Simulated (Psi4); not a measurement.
**singlet [BCl2]+: levels of theory compared**

Wanted: a comparison of 3 runs (M06-L/def2-TZVP, PBE/def2-TZVP, revPBE/def2-TZVP) of singlet [BCl2]+. 

The results are computed with Psi4 1.11.

## (1) The molecule

[BCl2]+ has 3 atoms, charge +1, and is taken as a singlet. SMILES of the parent species: `Cl[B]Cl`. The coordinates come from a PBE0-D4/def2-TZVP relaxation. That shape belongs to the parent species and isn't relaxed for this state.

Bond lengths: Cl1–B2 1.720 Å, B2–Cl3 1.720 Å. Angles: Cl1–B2–Cl3 125.4°.

## (2) Energy and gradient at M06-L/def2-TZVP (run 1)

bcl2.inp

```
memory 1600 mb

molecule mol {
  1 1
  Cl
  B 1 r2
  Cl 2 r3 1 a3

  r2 = 1.71951
  r3 = 1.719563
  a3 = 125.40165
  symmetry c1
  no_reorient
  no_com
}

set {
  basis def2-TZVP
  puream true
  e_convergence 1e-09
  d_convergence 1e-08
  scf_type pk
  dft_radial_points 99
  dft_spherical_points 590
}

gradient("m06-l")
```

Started as:

```
psi4 -i bcl2.inp -o bcl2.out -n 1
```

bcl2.out:

```text
[...]
  Running in c1 symmetry.
[...]
  Nuclear repulsion =  102.359068775095409
[...]
  Multiplicity = 1
[...]
  Nalpha       = 19
  Nbeta        = 19
[...]
    Number of basis functions: 105
[...]
   @RKS iter   1:  -944.92618591405608    2.16937e-01   3.16223e-03 DIIS/ADIIS
[...]
   @RKS iter  11:  -944.95604190978008   -1.02318e-11   2.07292e-09 DIIS
[...]
    Orbital Energies [Eh]
    ---------------------
    Doubly Occupied:
       1A   -101.477472     2A   -101.477464     3A     -9.704626
       4A     -9.704618     5A     -7.412333     6A     -7.412325
       7A     -7.404612     8A     -7.404603     9A     -7.403930
      10A     -7.403922    11A     -7.086946    12A     -1.102859
      13A     -1.073240    14A     -0.742013    15A     -0.676294
      16A     -0.615987    17A     -0.615933    18A     -0.569277
      19A     -0.557022
[...]
  @RKS Final Energy:  -944.95604190978008
   => Energetics <=
    Nuclear Repulsion Energy =            102.3590687750954089
    One-Electron Energy =               -1497.0021539459226005
    Two-Electron Energy =                 509.9314225464769947
    DFT Exchange-Correlation Energy =     -60.2443792854300142
    Empirical Dispersion Energy =           0.0000000000000000
    VV10 Nonlocal Energy =                  0.0000000000000000
    Total Energy =                       -944.9560419097800832
[...]
 Multipole Moments:
 ------------------------------------------------------------------------------------
     Multipole            Electronic (a.u.)      Nuclear  (a.u.)        Total (a.u.)
 ------------------------------------------------------------------------------------
 L = 1.  Multiply by 2.5417464519 to convert [e a0] to [Debye]
 Dipole X            :         -0.9628462            0.4029300           -0.5599163
 Dipole Y            :         -0.4968158            0.2079451           -0.2888707
 Dipole Z            :         -0.0000000            0.0000000           -0.0000000
 Magnitude           :                                                    0.6300417
[...]
  -Total Gradient:
     Atom            X                  Y                   Z
    ------   -----------------  -----------------  -----------------
       1        0.028889581543     0.052778244172     0.000000000000
       2       -0.088758228035    -0.045788512686    -0.000000000000
       3        0.059772574704    -0.007039276280    -0.000000000000
[...]
```

It took 15 s on 1 thread of Intel Xeon 6975P-C (Granite Rapids), shared host; peak memory 0.65 GiB.

## (3) Energy and gradient at PBE/def2-TZVP (run 2)

calc.in

```
memory 1.6 GB

molecule {
  1 1
  Cl
  B 1 1.71951
  Cl 2 1.719563 1 125.40165
  units angstrom
  symmetry c1
  no_reorient
  no_com
}

set {
  puream               true
  e_convergence        1e-09
  d_convergence        1e-08
  scf_type             pk
  dft_radial_points    99
  dft_spherical_points 590
}

e, wfn = gradient("pbe/def2-TZVP", return_wfn=True)
oeprop(wfn, "DIPOLE", "WIBERG_LOWDIN_INDICES", "LOWDIN_CHARGES")
```

Started as:

```
psi4 -n 1 calc.in calc.out
```

calc.out:

```text
[...]
  Running in c1 symmetry.
[...]
  Nuclear repulsion =  102.359068775095409
[...]
  Multiplicity = 1
[...]
  Nalpha       = 19
  Nbeta        = 19
[...]
    Number of basis functions: 105
[...]
   @RKS iter   1:  -944.51572517838656    2.61796e-01   3.64612e-03 ADIIS/DIIS
[...]
   @RKS iter  11:  -944.55718715570401   -1.13687e-12   1.63822e-09 DIIS
[...]
    Orbital Energies [Eh]
    ---------------------
    Doubly Occupied:
       1A   -100.965318     2A   -100.965311     3A     -9.476555
       4A     -9.476546     5A     -7.298721     6A     -7.298714
       7A     -7.291081     8A     -7.291073     9A     -7.290356
      10A     -7.290347    11A     -6.943367    12A     -1.067532
      13A     -1.038526    14A     -0.728655    15A     -0.666958
      16A     -0.607423    17A     -0.606087    18A     -0.560164
      19A     -0.549287
[...]
  @RKS Final Energy:  -944.55718715570401
   => Energetics <=
    Nuclear Repulsion Energy =            102.3590687750954089
    One-Electron Energy =               -1496.6944724356271763
    Two-Electron Energy =                 509.5620054512085062
    DFT Exchange-Correlation Energy =     -59.7837889463808381
    Empirical Dispersion Energy =           0.0000000000000000
    VV10 Nonlocal Energy =                  0.0000000000000000
    Total Energy =                       -944.5571871557040140
[...]
  -Total Gradient:
     Atom            X                  Y                   Z
    ------   -----------------  -----------------  -----------------
       1        0.027895650354     0.041120102376     0.000000000000
       2       -0.077592040106    -0.040025725952    -0.000000000000
       3        0.049693865602    -0.001095676479     0.000000000000
[...]
 Multipole Moments:
 ------------------------------------------------------------------------------------
     Multipole            Electronic (a.u.)      Nuclear  (a.u.)        Total (a.u.)
 ------------------------------------------------------------------------------------
 L = 1.  Multiply by 2.5417464519 to convert [e a0] to [Debye]
 Dipole X            :         -0.9041920            0.4029300           -0.5012620
 Dipole Y            :         -0.4665514            0.2079451           -0.2586063
 Dipole Z            :         -0.0000000            0.0000000           -0.0000000
 Magnitude           :                                                    0.5640398
[...]
```

Wall time 10 s (1 thread of Intel Xeon 6975P-C (Granite Rapids), shared host); peak memory 0.65 GiB.

## (4) Energy and gradient at revPBE/def2-TZVP (run 3)

input.json

```json
{
  "schema_name": "qcschema_input",
  "schema_version": 1,
  "molecule": {
    "schema_name": "qcschema_molecule",
    "schema_version": 2,
    "symbols": ["Cl", "B", "Cl"],
    "geometry": [0.70203326, -2.88296618, 0.05669178, -0.87664395, -0.09505322, -0.48547064, 0.15401268, 2.85556515, 0.40383447],
    "molecular_charge": 1,
    "molecular_multiplicity": 1,
    "fix_symmetry": "c1"
  },
  "driver": "gradient",
  "model": {
    "method": "revpbe",
    "basis": "def2-TZVP"
  },
  "keywords": {
    "puream": true,
    "e_convergence": 1e-09,
    "d_convergence": 1e-08,
    "scf_type": "pk",
    "dft_radial_points": 99,
    "dft_spherical_points": 590,
    "scf_properties": ["LOWDIN_CHARGES", "QUADRUPOLE", "WIBERG_LOWDIN_INDICES"]
  }
}
```

Started as:

```
psi4 --qcschema input.json -n 1 --memory 1600MB
```

stdout:

```text
[...]
  Running in c1 symmetry.
[...]
  Nuclear repulsion =  102.359078380213518
[...]
  Multiplicity = 1
[...]
  Nalpha       = 19
  Nbeta        = 19
[...]
    Number of basis functions: 105
[...]
   @RKS iter   1:  -944.76043391957512    2.56352e-01   3.58759e-03 ADIIS/DIIS
[...]
   @RKS iter  11:  -944.79977333390980   -3.18323e-12   1.48307e-09 DIIS
[...]
    Orbital Energies [Eh]
    ---------------------
    Doubly Occupied:
       1A   -100.980762     2A   -100.980754     3A     -9.479348
       4A     -9.479340     5A     -7.295898     6A     -7.295891
       7A     -7.288198     8A     -7.288189     9A     -7.287479
      10A     -7.287471    11A     -6.951559    12A     -1.066367
      13A     -1.037230    14A     -0.727481    15A     -0.665243
      16A     -0.605427    17A     -0.604082    18A     -0.558533
      19A     -0.547654
[...]
  @RKS Final Energy:  -944.79977333390980
   => Energetics <=
    Nuclear Repulsion Energy =            102.3590783802135178
    One-Electron Energy =               -1496.7171556545022213
    Two-Electron Energy =                 509.5937581380047732
    DFT Exchange-Correlation Energy =     -60.0354541976258318
    Empirical Dispersion Energy =           0.0000000000000000
    VV10 Nonlocal Energy =                  0.0000000000000000
    Total Energy =                       -944.7997733339097977
[...]
 Multipole Moments:
 ------------------------------------------------------------------------------------
     Multipole            Electronic (a.u.)      Nuclear  (a.u.)        Total (a.u.)
 ------------------------------------------------------------------------------------
 L = 1.  Multiply by 2.5417464519 to convert [e a0] to [Debye]
 Dipole X            :         -1.0205517            0.4527417           -0.5678100
 Dipole Y            :         -0.0561401            0.0248715           -0.0312686
 Dipole Z            :          0.0000000           -0.0000000            0.0000000
 Magnitude           :                                                    0.5686704
 L = 2.  Multiply by 1.3450342976 to convert [e a0^2] to [Debye ang]
 Quadrupole XX       :        -27.9874917           10.5094189          -17.4780727
 Quadrupole XY       :         14.7454188          -14.9855524           -0.2401336
[...]
  -Total Gradient:
     Atom            X                  Y                   Z
    ------   -----------------  -----------------  -----------------
       1        0.043543965032    -0.018129513796    -0.000000000000
       2       -0.084848993992    -0.004677561874     0.000000000000
       3        0.041305081574     0.022807076867     0.000000000000
[...]
```

The result, in JSON:

```text
{
 "driver": "gradient",
 "model": {
  "method": "revpbe",
  "basis": "def2-TZVP"
 },
 "success": true,
 "return_result": [0.043543965032333654, -0.0181295137958708, -1.7959639757308579e-13, -0.08484899399152884, -0.00467756187373267, 6.6802249708527194e-15, 0.041305081574150554, 0.022807076866927012, 1.615040312614893e-13],
 "properties": {
  "calcinfo_nbasis": 105,
  "calcinfo_nmo": 105,
  "calcinfo_nalpha": 19,
  "calcinfo_nbeta": 19,
  "calcinfo_natom": 3,
  "nuclear_repulsion_energy": 102.35907838021352,
  "return_energy": -944.7997733339098,
  "return_gradient": [0.043543965032333654, -0.0181295137958708, -1.7959639757308579e-13, -0.08484899399152884, -0.00467756187373267, 6.6802249708527194e-15, 0.041305081574150554, 0.022807076866927012, 1.615040312614893e-13],
  "scf_one_electron_energy": -1496.7171556545022,
  "scf_two_electron_energy": 509.5937581380048,
  "scf_xc_energy": -60.03545419762583,
  "scf_dipole_moment": [-0.5678100469865668, -0.031268609649011236, 2.8966166277154446e-15],
  "scf_total_energy": -944.7997733339098,
  "scf_total_gradient": [0.043543965032333654, -0.0181295137958708, -1.7959639757308579e-13, -0.08484899399152884, -0.00467756187373267, 6.6802249708527194e-15, 0.041305081574150554, 0.022807076866927012, 1.615040312614893e-13],
  "scf_iterations": 11
 }
}
```

Run time: 10 s. Hardware: 1 thread of Intel Xeon 6975P-C (Granite Rapids), shared host; peak memory 0.65 GiB.

## (5) Overview of the runs

```
run             level  energy (Eh)  HOMO energy (eV)  LUMO energy (eV)  HOMO–LUMO gap (eV)  wall time
  1   M06-L/def2-TZVP  -944.956042            -15.16            -11.56                3.59       15 s
  2     PBE/def2-TZVP  -944.557187            -14.95            -11.87                3.07       10 s
  3  revPBE/def2-TZVP  -944.799773            -14.90            -11.80                3.10       10 s
```

## (6) Outcome

| quantity | value |
| --- | --- |
| run 3: total energy | -944.79977 Eh |
| run 3: HOMO energy | -14.90 eV |
| run 3: LUMO energy | -11.80 eV |
| run 3: HOMO–LUMO gap | 3.10 eV |
| run 3: largest force on an atom | 4.370 eV/Å |

In words: The HOMO–LUMO gap runs from 3.07 eV (PBE/def2-TZVP) to 3.59 eV (M06-L/def2-TZVP). Totals of different functionals can't be ranked against each other. All runs together took 35 s, the longest 15 s.
